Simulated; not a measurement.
A run for the program: R-PBE0/def2-TZVPPD on CH4 (SMILES C) with ghost functions, monomers drawn apart or pushed together. Files ending in .json are basis or fitting sets from the Basis Set Exchange.

Input:
```yaml
crystal:
  periodic: [false, false, false]
  atoms:
    - {symbol: C, position_ang: [0.06534539, 0.01999414, 0.07014808]}
    - {symbol: H, position_ang: [0.93317877, -0.63723233, 0.01232120]}
    - {symbol: H, position_ang: [-0.46566412, -0.15390125, 1.00591265]}
    - {symbol: H, position_ang: [0.39821374, 1.05703365, 0.02351863]}
    - {symbol: H, position_ang: [-0.59431880, -0.18274317, -0.77340044]}
basis:
  gaussian:
    orbitals: def2-TZVPPD.json
    ghost_atoms:
      - {symbol: C, position_ang: [0.31160770, -0.02126790, 5.87724656]}
      - {symbol: N, position_ang: [-1.07179426, -0.42861654, 5.63462415]}
      - {symbol: H, position_ang: [0.48144135, 0.95768033, 5.42657353]}
      - {symbol: H, position_ang: [0.98423572, -0.72335477, 5.38237236]}
      - {symbol: H, position_ang: [0.60041322, 0.03728355, 6.93522601]}
      - {symbol: H, position_ang: [-1.71976955, 0.21662932, 6.06975650]}
      - {symbol: H, position_ang: [-1.25337566, -1.34329390, 6.02950488]}
hamiltonian:
  xc: {name: PBE0}
scf: {lower_state_search: off}
```

The head of its log:

```
WARN dft: RAYON_NUM_THREADS=2 ignored (pool sized by the plan → 2); use --threads N
Functional definition: PBE0
these checks for a lower state are left out or cut short: stability, starts, cluster_reference, orbital_swaps, neighbouring_geometries, increment
integrals: 0.11 GiB planned
1003 factors; their error is unknown
mean field: 1.14 GiB planned
mean field evaluation 1: about -1096.8779 eV, gradient 4.5e1 eV
mean field evaluation 2: about -1096.1825 eV, gradient 4.5e1 eV
```

Problem. Give the final energy of this run.

Solution. -40.4754 hartree.
